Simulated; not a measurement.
Relaxing AlCr

Level of theory: DFT PBE, scalar-relativistic, plane waves, PAW. Cutoff 420 eV, Γ-centred k mesh, Gaussian smearing, collinear spin, first started from parallel moments.

AlCr was placed on the rock salt structure type (Fm-3m, No. 225), with Al in place of Na, Cr in place of Cl, at a guessed volume.

```
Al Cr
1.0
     0.00000    2.38619    2.38619
     2.38619    0.00000    2.38619
     2.38619    2.38619    0.00000
Al Cr
1 1
Direct
  0.00000 0.00000 0.00000
  0.50000 0.50000 0.50000
```

Cell and atoms relax at zero pressure; the relaxation can't lower the symmetry of the start. After a coarse first stage the cell is made exact in the group found at 0.06 Å.

Formation energies are uncorrected and refer to the elements' standard structures at the same level.

(1) What does it relax into?

(2) What are its volume, energy, gap and moment?

Answers

(1) It keeps Fm-3m (No. 225). The result has the rock salt structure. Conventional cell: a = 4.955 Å. Al is coordinated by 6 Cr at 2.48 Å; around Cr lie 6 Al at 2.48 Å.

Space group Fm-3m (No. 225). a = 4.955 Å, b = 4.955 Å, c = 4.955 Å, α = 90.00°, β = 90.00°, γ = 90.00°
```json
{"atom": "Al", "site": "4a", "symmetry": "m-3m", "x": "0.0000", "y": "0.0000", "z": "0.0000"}
{"atom": "Cr", "site": "4b", "symmetry": "m-3m", "x": "0.5000", "y": "0.0000", "z": "0.0000"}
```

(2) The volume per atom is 15.21 Å³, the density is 4.31 g/cm³ and the energy over the elements is 0.78 eV/atom. The gap on the 20×20×20 mesh is 0 eV (a metal). The net moment per atom is 0.56 μB and the largest site moment is 1.12 μB.

The final run used a 20×20×20 mesh on its 2-atom cell and 0.10 eV smearing. The k mesh leaves about 4 meV/atom of noise in metals. A structure relaxed within its symmetry needn't be a true minimum.

Cost: 3 runs of about 1 core-minutes in all, on Arm Neoverse V2 (shared hosts).